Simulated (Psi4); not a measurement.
# UHF/def2-SVPD run of C3HO (SMILES [C]#CC=O)

Aim: the vertical doublet–quartet gap of C3HO at UHF/def2-SVPD, from 2 runs. 

The results are computed with Psi4 1.11.

2 further runs of the same task are left out: 2 set aside as unsound or not needed.

## 1. Starting point

C3HO: 5 atoms, total charge 0, spin state doublet. As SMILES, `[C]#CC=O`. The coordinates come from a GFN2-xTB relaxation.

Bond lengths: C1–C2 1.204 Å, C2–C3 1.433 Å, C3–O4 1.192 Å, C3–H5 1.109 Å. Angles: C1–C2–C3 173.2°, C2–C3–O4 126.8°, C2–C3–H5 109.9°, O4–C3–H5 123.3°.

## 2. The energy at UHF/def2-SVPD

The input, c3ho.inp:

```
memory 1600 mb

molecule molecule1 {
  0 2
  C      0.611360    -1.277770     1.466310
  C      0.305480    -0.490630     0.608040
  C     -0.201080     0.357310    -0.429660
  O     -1.240360     0.243230    -1.001700
  H      0.524600     1.167860    -0.642990
  units angstrom
  symmetry c1
}

set globals {
  basis def2-SVPD
  reference uhf
  puream true
  e_convergence 1e-09
  d_convergence 1e-08
  scf_type pk
  maxiter 200
}

energy_value, wavefunction = energy('scf', return_wfn=True)
oeprop(wavefunction, 'LOWDIN_CHARGES', 'MAYER_INDICES', 'DIPOLE')
```

Command:

```
$ psi4 c3ho.inp c3ho.out -n 1
```

c3ho.out:

```text
[...]
  Running in c1 symmetry.
[...]
  Nuclear repulsion =   83.323084733669958
[...]
  Multiplicity = 2
[...]
  Nalpha       = 14
  Nbeta        = 13
[...]
    Number of basis functions: 91
[...]
   @UHF iter   1:  -188.60502668931125   -9.27065e-01   4.86660e-03 ADIIS/DIIS
[...]
   @UHF iter  23:  -188.73440356575327   -2.38742e-11   4.83024e-09 DIIS
[...]
   @S^2 Observed:                1.326900265E+00
[...]
    Orbital Energies [Eh]
    ---------------------
    Alpha Occupied:
       1A    -20.588187     2A    -11.375047     3A    -11.333327
       4A    -11.262177     5A     -1.404486     6A     -1.085720
       7A     -0.928454     8A     -0.737311     9A     -0.677839
      10A     -0.643859    11A     -0.557657    12A     -0.482141
      13A     -0.470942    14A     -0.460746
    Alpha Virtual:
      15A      0.069065    16A      0.093618    17A      0.131277
      18A      0.151061    19A      0.171554    20A      0.173104
      21A      0.182656    22A      0.218902    23A      0.227920
      24A      0.235294    25A      0.271298    26A      0.294284
[...]
  @UHF Final Energy:  -188.73440356575327
   => Energetics <=
    Nuclear Repulsion Energy =             83.3230847336699583
    One-Electron Energy =                -420.7314038322876968
    Two-Electron Energy =                 148.6739155328644983
    Total Energy =                       -188.7344035657532686
  UHF NO Occupations:
  HONO-2 :   12  A 1.8945876
  HONO-1 :   13  A 1.8334477
[...]
 Multipole Moments:
 ------------------------------------------------------------------------------------
     Multipole            Electronic (a.u.)      Nuclear  (a.u.)        Total (a.u.)
 ------------------------------------------------------------------------------------
 L = 1.  Multiply by 2.5417464519 to convert [e a0] to [Debye]
 Dipole X            :          0.1729081            0.6764440            0.8493521
 Dipole Y            :         -1.2370655            1.3069473            0.0698818
 Dipole Z            :          1.1495078           -0.6621062            0.4874016
 Magnitude           :                                                    0.9817549
[...]
```

It took 2.8 s on 1 thread of Intel Xeon 6975P-C (Granite Rapids), shared host; peak memory 0.31 GiB.

## 3. The quartet: energy and forces at UHF/def2-SVPD

The input, calc.inp:

```
memory 1600 MB

molecule {
  0 4
  C      0.611360    -1.277770     1.466310
  C      0.305480    -0.490630     0.608040
  C     -0.201080     0.357310    -0.429660
  O     -1.240360     0.243230    -1.001700
  H      0.524600     1.167860    -0.642990
  symmetry c1
}

set basis def2-SVPD
set reference uhf
set puream true
set e_convergence 1e-09
set d_convergence 1e-08
set scf_type pk
set maxiter 200

e, wfn = gradient('scf', return_wfn=True)
oeprop(wfn, 'QUADRUPOLE', 'LOWDIN_CHARGES', 'MULLIKEN_CHARGES')
```

Command:

```
$ psi4 -n 1 calc.inp calc.out
```

calc.out:

```text
[...]
  Running in c1 symmetry.
[...]
  Nuclear repulsion =   83.323084733669958
[...]
  Multiplicity = 4
[...]
  Nalpha       = 15
  Nbeta        = 12
[...]
    Number of basis functions: 91
[...]
   @UHF iter   1:  -188.47174850023151   -7.93787e-01   4.34469e-03 DIIS/ADIIS
[...]
   @UHF iter  22:  -188.64871993924928   -9.49285e-12   5.35964e-09 DIIS
[...]
   @S^2 Observed:                4.126960907E+00
[...]
    Orbital Energies [Eh]
    ---------------------
    Alpha Occupied:
       1A    -20.694912     2A    -11.326653     3A    -11.300234
       4A    -11.250883     5A     -1.541615     6A     -1.068114
       7A     -0.953129     8A     -0.818847     9A     -0.762372
      10A     -0.732822    11A     -0.628797    12A     -0.567027
      13A     -0.493566    14A     -0.455203    15A     -0.323714
    Alpha Virtual:
      16A      0.094683    17A      0.131598    18A      0.146079
      19A      0.163009    20A      0.169931    21A      0.182720
      22A      0.209460    23A      0.222794    24A      0.229467
      25A      0.271157    26A      0.284137    27A      0.327144
[...]
  @UHF Final Energy:  -188.64871993924928
   => Energetics <=
    Nuclear Repulsion Energy =             83.3230847336699583
    One-Electron Energy =                -420.4557759155374015
    Two-Electron Energy =                 148.4839712426181961
    Total Energy =                       -188.6487199392492755
  UHF NO Occupations:
  HONO-2 :   13  A 1.0000000
  HONO-1 :   14  A 1.0000000
[...]
  -Total Gradient:
     Atom            X                  Y                   Z
    ------   -----------------  -----------------  -----------------
       1       -0.019550473678     0.040926555036    -0.046948219966
       2        0.047110907484    -0.052659237216     0.074512721269
       3       -0.210661485976    -0.007210085789    -0.129340039852
       4        0.160118084217     0.015830294832     0.089597512736
       5        0.022982967953     0.003112473137     0.012178025812
[...]
 Multipole Moments:
 ------------------------------------------------------------------------------------
     Multipole            Electronic (a.u.)      Nuclear  (a.u.)        Total (a.u.)
 ------------------------------------------------------------------------------------
 L = 1.  Multiply by 2.5417464519 to convert [e a0] to [Debye]
 Dipole X            :         -0.4569714            0.6764440            0.2194726
 Dipole Y            :         -1.0013049            1.3069473            0.3056424
 Dipole Z            :          0.5469574           -0.6621062           -0.1151489
 Magnitude           :                                                    0.3935032
 L = 2.  Multiply by 1.3450342976 to convert [e a0^2] to [Debye ang]
 Quadrupole XX       :        -69.8443795           52.3811953          -17.4631842
 Quadrupole XY       :         32.1997888          -31.5002243            0.6995645
[...]
  Mulliken Charges: (a.u.)
   Center  Symbol    Alpha    Beta     Spin     Total
       1     C     4.35264  1.99729  2.35536 -0.34993
       2     C     2.20477  3.62927 -1.42450  0.16595
       3     C     3.29070  2.31039  0.98031  0.39891
       4     O     4.69983  3.63161  1.06822 -0.33145
       5     H     0.45205  0.43144  0.02062  0.11651
   Total alpha = 15.00000, Total beta = 12.00000, Total charge = -0.00000
  Lowdin Charges: (a.u.)
   Center  Symbol    Alpha    Beta     Spin     Total
       1     C     3.73893  2.07993  1.65900  0.18115
[...]
```

Wall time 4.5 s (1 thread of Intel Xeon 6975P-C (Granite Rapids), shared host); peak memory 0.32 GiB.

## 4. What came out

At UHF/def2-SVPD:

```
                                        quantity          value
                           doublet: total energy  -188.73440 Eh
                          doublet: dipole moment         2.50 D
     doublet: HOMO energy (highest over α and β)      -12.21 eV
      doublet: LUMO energy (lowest over α and β)        0.08 eV
                                   doublet: ⟨S²⟩          1.327
                           quartet: total energy  -188.64872 Eh
                          quartet: dipole moment         1.00 D
     quartet: HOMO energy (highest over α and β)       -8.81 eV
      quartet: LUMO energy (lowest over α and β)        0.37 eV
                                   quartet: ⟨S²⟩          4.127
               quartet: largest force on an atom    12.717 eV/Å
vertical energy of the quartet above the doublet       2.332 eV
```

What this shows: At this shape the quartet lies 2.33 eV (54 kcal/mol) above the doublet. ⟨S²⟩ (doublet) is 1.33 where a pure doublet has 0.75: the reference is spin-contaminated. ⟨S²⟩ (quartet) is 4.13 where a pure quartet has 3.75: the reference is spin-contaminated.
